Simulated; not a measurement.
Input (PBE-QIDH/def2-TZVPD):

Input:
```yaml
crystal:
  periodic: [false, false, false]
  atoms:
    - {symbol: N, position_ang: [-0.00536348, 0.01082114, 1.24195927]}
    - {symbol: C, position_ang: [0.00924693, 1.06740937, 0.41510040]}
    - {symbol: C, position_ang: [-0.01291185, -1.06001520, 0.43354086]}
    - {symbol: C, position_ang: [0.01130691, 0.67035162, -0.98668825]}
    - {symbol: C, position_ang: [-0.00283558, -0.68744301, -0.97491892]}
    - {symbol: H, position_ang: [0.01804177, 2.07833538, 0.79979338]}
    - {symbol: H, position_ang: [-0.02510476, -2.06408540, 0.83569978]}
    - {symbol: H, position_ang: [0.02192854, 1.33244179, -1.83739377]}
    - {symbol: H, position_ang: [-0.00615967, -1.36425639, -1.81401885]}
basis:
  gaussian:
    orbitals: def2-TZVPD
hamiltonian:
  xc: {name: PBE-QIDH}
magnetization: {spin_polarized: true, initial_magnetization: 1}
correlation: {electrons: outside_noble_gas}
```

Output:

```
Functional definition: PBE-QIDH
integrals: 0.50 GiB planned
1481 factors; integrals over basis functions are off by at most 8.1e-4 eV
mean field: 1.70 GiB planned
mean field evaluation 1: about -5683.2718 eV, gradient 2.8e1 eV
mean field evaluation 2: about -5683.3703 eV, gradient 2.8e1 eV
mean field evaluation 4: about -5687.0592 eV, gradient 3.2e0 eV
mean field evaluation 8: about -5687.1467 eV, gradient 7.2e-1 eV
mean field evaluation 16: about -5687.1695 eV, gradient 1.5e-3 eV
mean field evaluation 32: about -5687.1654 eV, gradient 2.5e-1 eV
mean field -5687.16952448 eV, -208.9996251227 hartree, gradient 5.5e-6 eV, S^2 0.813209; 2 other end points of the search recorded, 0 dependent functions left out
5 core orbitals not correlated
reference -5687.16953665 eV, -208.9996255701 hartree; 13, 12 occupied and 203, 204 virtual orbitals, 1481 factors
second order -24.28448263 eV of doubles, -0.00000000 eV of singles
Total energy: -5695.26436420 eV, -209.2971049954 hartree
```

It need not be the lowest isomer of its formula.
